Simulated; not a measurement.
Input file for the program: R-B2PLYP/def2-TZVPPD on PH3 (SMILES P). Files ending in .json are basis or fitting sets from the Basis Set Exchange.

Input:
```yaml
crystal:
  periodic: [false, false, false]
  atoms:
    - {symbol: P, position_ang: [0.03315098, -0.67018593, 2.95051551]}
    - {symbol: H, position_ang: [0.98565419, -1.70724421, 2.99417304]}
    - {symbol: H, position_ang: [0.52281958, 0.09611153, 4.02640972]}
    - {symbol: H, position_ang: [-1.00975906, -1.32777077, 3.63204773]}
basis:
  gaussian:
    orbitals: def2-TZVPPD.json
hamiltonian:
  xc: {name: B2PLYP}
magnetization: {spin_polarized: false}
correlation: {electrons: outside_noble_gas}
scf: {lower_state_search: off}
```

Program output:

```
WARN dft: RAYON_NUM_THREADS=2 ignored (pool sized by the plan → 2); use --threads N
Functional definition: B2PLYP
these checks for a lower state are left out or cut short: stability, starts, cluster_reference, orbital_swaps, neighbouring_geometries, increment
integrals: 0.05 GiB planned
541 factors; integrals over basis functions are off by at most 8.5e-4 eV
mean field: 0.23 GiB planned
mean field evaluation 1: about -9332.2617 eV, gradient 8.5e0 eV
mean field evaluation 2: about -9332.2620 eV, gradient 8.5e0 eV
mean field evaluation 4: about -9332.5459 eV, gradient 6.3e-1 eV
mean field evaluation 8: about -9332.5478 eV, gradient 7.0e-3 eV
mean field -9332.54784457 eV, -342.9648074596 hartree, gradient 1.6e-6 eV, S^2 0.000000; 0 other end points of the search recorded, 0 dependent functions left out
5 core orbitals not correlated
reference -9332.54796883 eV, -342.9648120262 hartree; 4, 4 occupied and 90, 90 virtual orbitals, 541 factors
second order -5.70374097 eV of doubles, -0.00000000 eV of singles
Total energy: -9334.08797889 eV, -343.0214063522 hartree
Checks for a lower state left out: stability, starts, cluster_reference, orbital_swaps, neighbouring_geometries, increment
```

Self-consistency was reached.

Cost: around 1.5 core-seconds (rough).
